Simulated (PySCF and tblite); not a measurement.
The numbers below are computed, except where a source is named.
# 1,3-Pentadiene, (Z)-, C5H8, numbered as in [CH2:1]=[CH:2]/[CH:3]=[CH:4]\[CH3:5]: conformational analysis

The ensemble was built from 60 distance-geometry starts (ETKDG and KDG, MMFF94s, GFN2-xTB) and rests on PBE0-D3(BJ)/def2-SVP geometries. Energies: B3LYP-D3(BJ)/def2-TZVP, with GFN2-xTB thermal terms (modes under about 100 cm⁻¹ blended into free rotors). Symmetry numbers and mirror images are counted. Conformers within 3 kcal/mol (GFN2-xTB free energy) were kept, 3 at most. GIAO shieldings: PBE0/pcSseg-1. Couplings: B3LYP/6-31G* with pcJ-1 on H (gas phase; spin-dipole term only for pairs with B, N, F, Si or P). Couplings are for ¹H. H–H couplings come out 0.1 to 0.9 Hz lower than with pcJ-1 on all atoms. Shifts are against TMS (¹H), TMS (¹³C) at the same level; of two unlike H on one atom, a is the less shielded. (PySCF 2.14, tblite 0.8.)

Torsions listed: C1–C2–C3–C4. Of a mirror pair one member is shown.

```json
{"conformer": "1", "shape": "180°", "symmetry": "Cs", "E(GFN2, own minimum) kcal/mol": "0.00", "E(DFT) kcal/mol": "0.00", "G(298.15 K) kcal/mol": "0.00", "weight %": "99.6", "dipole D": "0.60"}
{"conformer": "2", "shape": "36°", "symmetry": "C1 (pair)", "E(GFN2, own minimum) kcal/mol": "2.26", "E(DFT) kcal/mol": "3.28", "G(298.15 K) kcal/mol": "3.26", "weight %": "0.4", "dipole D": "0.34"}
```

Weights (%) against temperature:

```csv
T (K),1,2,S(mix) cal/mol/K
250,99.9,0.1,0.02
273.15,99.8,0.2,0.04
298.15,99.6,0.4,0.06
323.15,99.4,0.6,0.09
373.15,98.7,1.3,0.16
```

Averaged shifts at 298.15 K. ¹H: 6.86 (H2, 1H), 6.09 (H3, 1H), 5.60 (H4, 1H), 5.39 (H1a, 1H), 5.35 (H1b, 1H), 1.87 (H5, 3H) ppm. ¹³C: 139.2 (C2), 137.6 (C3), 136.1 (C4), 124.1 (C1), 16.0 (C5) ppm.

Averaged couplings (Hz): ²J(H1a,H1b) 1.5, ³J(H1a,H2) 16.7, ³J(H1b,H2) 11.4, ³J(H2,H3) 11.3, ³J(H3,H4) 12.5, ³J(H4,H5) 8.4, ²J(H5,H5) -17.1.

Coordinates of conformer 1 (Å):

```xyz
13

C    -2.439   -0.342    0.169
C    -1.138   -0.056    0.323
C    -0.117   -0.352   -0.667
C     1.199   -0.088   -0.566
C     1.909    0.562    0.573
H    -2.814   -0.828   -0.738
H    -3.173   -0.102    0.942
H    -0.817    0.431    1.251
H    -0.472   -0.838   -1.583
H     1.833   -0.379   -1.412
H     2.691   -0.103    0.977
H     2.425    1.478    0.240
H     1.241    0.835    1.401
```

Shifts are unscaled: against experiment ¹³C can be off by 15 ppm or more and ¹H by 0.8 ppm.

Search and properties took 47 s on 1 thread of AMD EPYC 7B13, shared host (rough), launched as `OMP_NUM_THREADS=1 python ens_run.py task.json out`.
